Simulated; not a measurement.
# Nudged elastic band run: BH3O

Input:

```yaml
crystal:
  periodic: [false, false, false]
  atoms:
    - { symbol: B, position_ang: [0.230581, -0.075434, 0.187924] }
    - { symbol: H, position_ang: [0.189521, -0.096375, 1.383153] }
    - { symbol: O, position_ang: [1.370426, -0.382782, -0.469397] }
    - { symbol: H, position_ang: [2.10902, -0.609485, 0.105451] }
    - { symbol: H, position_ang: [-0.712647, 0.212176, -0.480332] }
basis:
  gaussian: { orbitals: def2-TZVP }
hamiltonian:
  xc: b3lyp
neb:
  order_check: false
  images: 9
  f_tol: 0.03
  max_iterations: 60
  spring: { min: 2.0, max: 10.0 }
  final_atoms:
    - { symbol: B, position_ang: [-0.46923165, 0.12502915, 0.10618629] }
    - { symbol: H, position_ang: [1.20003853, -0.38500436, 1.39230355] }
    - { symbol: O, position_ang: [1.02138113, -0.30965574, 0.44838618] }
    - { symbol: H, position_ang: [1.80803335, -0.5161234, -0.10990638] }
    - { symbol: H, position_ang: [-0.37332036, 0.13385436, -1.11017064] }
  initial_path:
    images:
      - { positions_ang: [[0.230581, -0.075434, 0.187924], [0.189521, -0.096375, 1.383153], [1.370426, -0.382782, -0.469397], [2.10902, -0.609485, 0.105451], [-0.712647, 0.212176, -0.480332]] }
      - { positions_ang: [[0.18567376, -0.05692452, 0.14975349], [0.28523623, -0.1007504, 1.348884], [1.41694402, -0.30700367, -0.33548777], [2.06918515, -0.67431401, 0.07479736], [-0.77013815, 0.1870926, -0.51114808]] }
      - { positions_ang: [[0.14076652, -0.03841505, 0.11158297], [0.38095145, -0.10512579, 1.314615], [1.46346204, -0.23122535, -0.20157854], [2.0293503, -0.73914302, 0.04414372], [-0.8276293, 0.16200921, -0.54196416]] }
      - { positions_ang: [[0.09585928, -0.01990557, 0.07341246], [0.47666668, -0.10950119, 1.28034601], [1.50998006, -0.15544702, -0.0676693], [1.98951544, -0.80397203, 0.01349008], [-0.88512046, 0.13692581, -0.57278024]] }
      - { positions_ang: [[0.05095204, -0.00139609, 0.03524195], [0.5723819, -0.11387658, 1.24607701], [1.55649808, -0.07966869, 0.06623993], [1.94968059, -0.86880104, -0.01716356], [-0.94261161, 0.11184242, -0.60359632]] }
      - { positions_ang: [[0.00604479, 0.01711338, -0.00292857], [0.66809713, -0.11825198, 1.21180801], [1.6030161, -0.00389037, 0.20014916], [1.90984574, -0.93363006, -0.0478172], [-1.00010276, 0.08675902, -0.6344124]] }
      - { positions_ang: [[-0.08901049, 0.03869654, 0.0188944], [0.77448541, -0.17160246, 1.24790712], [1.48668911, -0.06504344, 0.24979656], [1.88948326, -0.85012873, -0.06023504], [-0.87474628, 0.09617809, -0.72956405]] }
      - { positions_ang: [[-0.18406578, 0.06027969, 0.04071738], [0.88087369, -0.22495293, 1.28400623], [1.37036211, -0.12619652, 0.29944397], [1.86912078, -0.7666274, -0.07265287], [-0.7493898, 0.10559715, -0.8247157]] }
      - { positions_ang: [[-0.27912107, 0.08186284, 0.06254035], [0.98726197, -0.27830341, 1.32010534], [1.25403512, -0.18734959, 0.34909137], [1.8487583, -0.68312606, -0.08507071], [-0.62403332, 0.11501622, -0.91986735]] }
      - { positions_ang: [[-0.37417636, 0.103446, 0.08436332], [1.09365025, -0.33165389, 1.35620444], [1.13770812, -0.24850266, 0.39873878], [1.82839582, -0.59962473, -0.09748854], [-0.49867684, 0.12443529, -1.01501899]] }
      - { positions_ang: [[-0.46923165, 0.12502915, 0.10618629], [1.20003853, -0.38500436, 1.39230355], [1.02138113, -0.30965574, 0.44838618], [1.80803335, -0.5161234, -0.10990638], [-0.37332036, 0.13385436, -1.11017064]] }
```

Launched with:

```bash
$ dft run input.yaml --threads 2 --pin off --max-ram 3072MiB --backend cpu --events-out ev --progress --plain --runs-dir out
```

Output, in part (warnings, iteration lines, the closing report on the highest movable image, with atoms numbered from 0):

```
NEB end point (image 0): max|allowed force component| = 2.796e-2 eV/Å (the criterion of neb.relax_end_points is 1.000e-2)
NEB end point (image 10): max|allowed force component| = 9.757e-3 eV/Å (the criterion of neb.relax_end_points is 1.000e-2)
NEB iter   1: max|band force component| = 1.202e1 eV/Å  barrier→ = 6.2167 eV  barrier← = 1.4148 eV  Δτ_max = 0.2000 Å  (279 SCF iters)
NEB iter   2: max|band force component| = 3.630e0 eV/Å  barrier→ = 5.2067 eV  barrier← = 0.4048 eV  Δτ_max = 0.1979 Å  (293 SCF iters)
NEB iter   3: max|band force component| = 1.466e0 eV/Å  barrier→ = 5.1366 eV  barrier← = 0.3347 eV  Δτ_max = 0.1910 Å  (277 SCF iters)
NEB iter   4: max|band force component| = 2.380e0 eV/Å  barrier→ = 5.1423 eV  barrier← = 0.3404 eV  Δτ_max = 0.0969 Å  (296 SCF iters)
NEB iter   5: max|band force component| = 9.501e-1 eV/Å  barrier→ = 5.1173 eV  barrier← = 0.3154 eV  Δτ_max = 0.1869 Å  (289 SCF iters)
NEB iter   6: max|band force component| = 1.799e0 eV/Å  barrier→ = 5.1109 eV  barrier← = 0.3090 eV  Δτ_max = 0.0966 Å  (283 SCF iters)
NEB iter   7: max|band force component| = 1.883e0 eV/Å  barrier→ = 5.1069 eV  barrier← = 0.3050 eV  Δτ_max = 0.0502 Å  (275 SCF iters)
NEB iter   8: max|band force component| = 8.026e-1 eV/Å  barrier→ = 5.1061 eV  barrier← = 0.3042 eV  Δτ_max = 0.0967 Å  (276 SCF iters)
NEB iter   9: max|band force component| = 2.873e-1 eV/Å  barrier→ = 5.1039 eV  barrier← = 0.3020 eV  CI = image 6  Δτ_max = 0.1866 Å  (269 SCF iters)
NEB iter  10: max|band force component| = 3.995e-1 eV/Å  barrier→ = 5.1064 eV  barrier← = 0.3045 eV  CI = image 6  Δτ_max = 0.0979 Å  (271 SCF iters)
NEB iter  11: max|band force component| = 8.176e-1 eV/Å  barrier→ = 5.1065 eV  barrier← = 0.3046 eV  CI = image 6  Δτ_max = 0.0487 Å  (272 SCF iters)
NEB iter  12: max|band force component| = 5.023e-1 eV/Å  barrier→ = 5.1063 eV  barrier← = 0.3044 eV  CI = image 6  Δτ_max = 0.0487 Å  (275 SCF iters)
NEB iter  13: max|band force component| = 1.536e-1 eV/Å  barrier→ = 5.1063 eV  barrier← = 0.3044 eV  CI = image 6  Δτ_max = 0.0965 Å  (273 SCF iters)
NEB iter  14: max|band force component| = 1.483e-1 eV/Å  barrier→ = 5.1063 eV  barrier← = 0.3044 eV  CI = image 6  Δτ_max = 0.0485 Å  (275 SCF iters)
NEB iter  15: max|band force component| = 1.817e-1 eV/Å  barrier→ = 5.1063 eV  barrier← = 0.3044 eV  CI = image 6  Δτ_max = 0.0235 Å  (280 SCF iters)
NEB iter  16: max|band force component| = 1.562e-1 eV/Å  barrier→ = 5.1063 eV  barrier← = 0.3044 eV  CI = image 6  Δτ_max = 0.0244 Å  (280 SCF iters)
NEB iter  17: max|band force component| = 6.933e-2 eV/Å  barrier→ = 5.1063 eV  barrier← = 0.3044 eV  CI = image 6  Δτ_max = 0.0415 Å  (278 SCF iters)
NEB iter  18: max|band force component| = 8.681e-2 eV/Å  barrier→ = 5.1063 eV  barrier← = 0.3044 eV  CI = image 6  Δτ_max = 0.0064 Å  (280 SCF iters)
NEB iter  19: max|band force component| = 4.684e-2 eV/Å  barrier→ = 5.1063 eV  barrier← = 0.3044 eV  CI = image 6  Δτ_max = 0.0206 Å  (282 SCF iters)
NEB iter  20: max|band force component| = 1.413e-1 eV/Å  barrier→ = 5.1063 eV  barrier← = 0.3044 eV  CI = image 6  Δτ_max = 0.0101 Å  (278 SCF iters)
NEB iter  21: max|band force component| = 2.871e-2 eV/Å  barrier→ = 5.1063 eV  barrier← = 0.3044 eV  CI = image 6  Δτ_max = 0.0000 Å  (648 SCF iters)
Total energy: -2769.34914545 eV, -101.7717039631 hartree
Atom 0 at    -0.220242     0.191004     0.236444 Å, force    -0.000001    -0.000002     0.000000 eV/Å
Atom 1 at     0.909191    -0.188477     1.268095 Å, force     0.000001     0.000001    -0.000000 eV/Å
Atom 2 at     1.328588    -0.082551     0.296151 Å, force     0.000000     0.000001    -0.000001 eV/Å
Atom 3 at     1.761888    -0.821407    -0.189775 Å, force    -0.000000    -0.000001     0.000002 eV/Å
Atom 4 at    -0.592524    -0.050470    -0.884116 Å, force    -0.000000     0.000002    -0.000001 eV/Å
Dipole moment:     0.583174    -0.443033    -0.273838 e Å
```

The forces met the threshold. The profile has 2 maxima (images 1, 6) with wells between them (image 2): this band takes more than one step, which may be the mechanism or a detour left from its start path. Neighbouring images differ by up to 3.4 eV, so the band resolves the path poorly. Another band between the same ends (9 images) ends at a top of the same energy, where a vibrational analysis finds 1 clearly imaginary mode. The orbitals stay closed-shell, which can raise the energy where a bond breaks towards radicals; this wasn't checked here.

Final band (atoms are numbered from 1 in the order of the input):

| image | path coordinate (Å) | energy (kcal/mol) | B1–H2 (Å) | H2–O3 (Å) |
| --- | --- | --- | --- | --- |
| 0 | 0.00 | 0.0 | 1.20 | 2.22 |
| 1 | 0.67 | 14.8 | 1.20 | 2.25 |
| 2 | 1.34 | 5.9 | 1.21 | 2.24 |
| 3 | 2.01 | 18.2 | 1.18 | 1.86 |
| 4 | 2.68 | 97.6 | 1.34 | 1.34 |
| 5 | 2.88 | 115.0 | 1.46 | 1.16 |
| 6 | 3.01 | 117.8 | 1.58 | 1.06 |
| 7 | 3.12 | 116.7 | 1.69 | 1.01 |
| 8 | 3.24 | 114.6 | 1.83 | 0.98 |
| 9 | 3.42 | 112.2 | 2.00 | 0.97 |
| 10 | 3.72 | 110.7 | 2.17 | 0.96 |

Run time: 110 s on 2 threads of Arm Neoverse V2 (shared host), peak memory 0.12 GiB.
